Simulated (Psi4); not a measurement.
**NClO (nitrosyl chloride) at HF/STO-3G**

Aim: the vertical ionisation energy of NClO (nitrosyl chloride) at HF/STO-3G, from 2 runs. 

The results are computed with Psi4 1.11.

8 further runs of the same task are left out: 8 that didn't finish.

### 1 The structure to begin with

NClO has 3 atoms, charge 0, and is taken as a singlet. As SMILES, `O=NCl`. Geometry: relaxed at PBE0-D4/def2-TZVP.

Bond lengths: O1–N2 1.127 Å, N2–Cl3 1.944 Å. Angles: O1–N2–Cl3 113.9°.

### 2 The energy at HF/STO-3G

clno.json reads:

```json
{
  "schema_name": "qcschema_input",
  "schema_version": 1,
  "molecule": {
    "schema_name": "qcschema_molecule",
    "schema_version": 2,
    "symbols": ["O", "N", "Cl"],
    "geometry": [1.8898773, -0.63935104, 0.97109246, 0.09836024, -1.1329853, -0.06772778, -1.98823755, 1.77237413, -0.90336468],
    "molecular_charge": 0,
    "molecular_multiplicity": 1,
    "fix_symmetry": "c1",
    "fix_com": true,
    "fix_orientation": true
  },
  "driver": "energy",
  "model": {
    "method": "scf",
    "basis": "STO-3G"
  },
  "keywords": {
    "puream": true,
    "e_convergence": 1e-09,
    "d_convergence": 1e-08,
    "scf_type": "pk"
  }
}
```

Run with:

```console
psi4 --qcschema clno.json -n 1 --memory 2200MB
```

stdout:

```text
[...]
  Running in c1 symmetry.
[...]
  Nuclear repulsion =   86.249462504847060
[...]
  Multiplicity = 1
[...]
  Nalpha       = 16
  Nbeta        = 16
[...]
    Number of basis functions: 19
[...]
   @RHF iter   1:  -581.96525846912300   -1.03162e+00   1.32443e-02 DIIS/ADIIS
[...]
   @RHF iter  12:  -582.05892947096208   -5.68434e-13   7.84323e-09 DIIS
[...]
    Orbital Energies [Eh]
    ---------------------
    Doubly Occupied:
       1A   -103.651715     2A    -20.568237     3A    -15.666981
       4A    -10.341429     5A     -7.785142     6A     -7.780217
       7A     -7.779955     8A     -1.657842     9A     -1.028993
      10A     -0.886199    11A     -0.718015    12A     -0.671719
      13A     -0.664429    14A     -0.385566    15A     -0.385517
      16A     -0.346890
[...]
  @RHF Final Energy:  -582.05892947096208
   => Energetics <=
    Nuclear Repulsion Energy =             86.2494625048470596
    One-Electron Energy =                -975.9790940272114312
    Two-Electron Energy =                 307.6707020514022588
    Total Energy =                       -582.0589294709620845
[...]
 Multipole Moments:
 ------------------------------------------------------------------------------------
     Multipole            Electronic (a.u.)      Nuclear  (a.u.)        Total (a.u.)
 ------------------------------------------------------------------------------------
 L = 1.  Multiply by 2.5417464519 to convert [e a0] to [Debye]
 Dipole X            :         18.6795346          -17.9924983            0.6870363
 Dipole Y            :        -17.6366357           17.0846548           -0.5519809
 Dipole Z            :          8.3812145           -8.0625543            0.3186601
 Magnitude           :                                                    0.9371479
[...]
```

The result, in JSON:

```text
{
 "driver": "energy",
 "model": {
  "method": "scf",
  "basis": "STO-3G"
 },
 "success": true,
 "return_result": -582.0589294709621,
 "properties": {
  "calcinfo_nbasis": 19,
  "calcinfo_nmo": 19,
  "calcinfo_nalpha": 16,
  "calcinfo_nbeta": 16,
  "calcinfo_natom": 3,
  "nuclear_repulsion_energy": 86.24946250484706,
  "return_energy": -582.0589294709621,
  "scf_one_electron_energy": -975.9790940272114,
  "scf_two_electron_energy": 307.67070205140226,
  "scf_dipole_moment": [0.6870363167871609, -0.5519809063301437, 0.31866011987649046],
  "scf_total_energy": -582.0589294709621,
  "scf_iterations": 12
 }
}
```

It took 4.5 s on 1 thread of Intel Xeon at 2.50GHz (Skylake/Cascade Lake), shared host; peak memory 0.18 GiB.

### 3 The doublet cation at the same level

clno.json reads:

```json
{
  "schema_name": "qcschema_input",
  "schema_version": 1,
  "molecule": {
    "schema_name": "qcschema_molecule",
    "schema_version": 2,
    "symbols": ["O", "N", "Cl"],
    "geometry": [1.8898773, -0.63935104, 0.97109246, 0.09836024, -1.1329853, -0.06772778, -1.98823755, 1.77237413, -0.90336468],
    "molecular_charge": 1,
    "molecular_multiplicity": 2,
    "fix_symmetry": "c1"
  },
  "driver": "energy",
  "model": {
    "method": "scf",
    "basis": "STO-3G"
  },
  "keywords": {
    "reference": "uhf",
    "puream": true,
    "e_convergence": 1e-09,
    "d_convergence": 1e-08,
    "scf_type": "pk",
    "maxiter": 100
  }
}
```

Run with:

```console
psi4 --qcschema clno.json -n 1 --memory 2200MB
```

stdout:

```text
[...]
  Running in c1 symmetry.
[...]
  Nuclear repulsion =   86.249462504847045
[...]
  Multiplicity = 2
[...]
  Nalpha       = 16
  Nbeta        = 15
[...]
    Number of basis functions: 19
[...]
   @UHF iter   1:  -581.49668754595439   -5.63049e-01   2.23285e-02 DIIS/ADIIS
[...]
   @UHF iter  26:  -581.73753841311498   -1.13687e-12   2.45404e-09 DIIS
[...]
   @S^2 Observed:                1.023858051E+00
[...]
    Orbital Energies [Eh]
    ---------------------
    Alpha Occupied:
       1A   -104.141657     2A    -21.098364     3A    -16.086152
       4A    -10.806862     5A     -8.263820     6A     -8.242259
       7A     -8.242071     8A     -2.091066     9A     -1.408317
      10A     -1.281336    11A     -1.152631    12A     -1.109837
      13A     -1.047554    14A     -0.773609    15A     -0.753114
      16A     -0.752218
    Alpha Virtual:
      17A     -0.220645    18A     -0.189777    19A      0.425669
    Beta Occupied:
[...]
  @UHF Final Energy:  -581.73753841311498
   => Energetics <=
    Nuclear Repulsion Energy =             86.2494625048470454
    One-Electron Energy =                -962.7456643704668977
    Two-Electron Energy =                 294.7586634525047771
    Total Energy =                       -581.7375384131150895
  UHF NO Occupations:
  HONO-2 :   14  A 1.9356613
  HONO-1 :   15  A 1.9233725
[...]
 Multipole Moments:
 ------------------------------------------------------------------------------------
     Multipole            Electronic (a.u.)      Nuclear  (a.u.)        Total (a.u.)
 ------------------------------------------------------------------------------------
 L = 1.  Multiply by 2.5417464519 to convert [e a0] to [Debye]
 Dipole X            :          0.1098911            0.7519124            0.8618035
 Dipole Y            :          0.0295044           -0.5940577           -0.5645533
 Dipole Z            :         -0.0000000           -0.0000000           -0.0000000
 Magnitude           :                                                    1.0302552
[...]
```

The result, in JSON:

```text
{
 "driver": "energy",
 "model": {
  "method": "scf",
  "basis": "STO-3G"
 },
 "success": true,
 "return_result": -581.737538413115,
 "properties": {
  "calcinfo_nbasis": 19,
  "calcinfo_nmo": 19,
  "calcinfo_nalpha": 16,
  "calcinfo_nbeta": 15,
  "calcinfo_natom": 3,
  "nuclear_repulsion_energy": 86.24946250484705,
  "return_energy": -581.737538413115,
  "scf_one_electron_energy": -962.7456643704669,
  "scf_two_electron_energy": 294.7586634525048,
  "scf_dipole_moment": [0.8618035429746829, -0.5645532855226165, -1.095769219959078e-15],
  "scf_total_energy": -581.737538413115,
  "scf_iterations": 26
 }
}
```

Wall time 4.8 s (1 thread of Intel Xeon at 2.50GHz (Skylake/Cascade Lake), shared host); peak memory 0.18 GiB.

### 4 Outcome

At HF/STO-3G:

| quantity | value |
| --- | --- |
| singlet NClO: total energy | -582.05893 Eh |
| singlet NClO: dipole moment | 2.38 D |
| singlet NClO: HOMO energy | -9.44 eV |
| singlet NClO: LUMO energy | 4.00 eV |
| singlet NClO: HOMO–LUMO gap | 13.44 eV |
| doublet cation: total energy | -581.73754 Eh |
| doublet cation: HOMO energy (highest over α and β) | -19.83 eV |
| doublet cation: LUMO energy (lowest over α and β) | -8.09 eV |
| doublet cation: ⟨S²⟩ | 1.024 |
| vertical ionisation energy (to the doublet cation) | 8.745 eV |

The vertical ionisation energy comes to 8.75 eV (844 kJ/mol). −ε(HOMO) before ionisation, 9.44 eV, is 0.69 eV above this ionisation energy. In a minimal basis such a difference can be off by several eV, whatever the method. ⟨S²⟩ (doublet cation) is 1.02 where a pure doublet has 0.75: the reference is spin-contaminated.
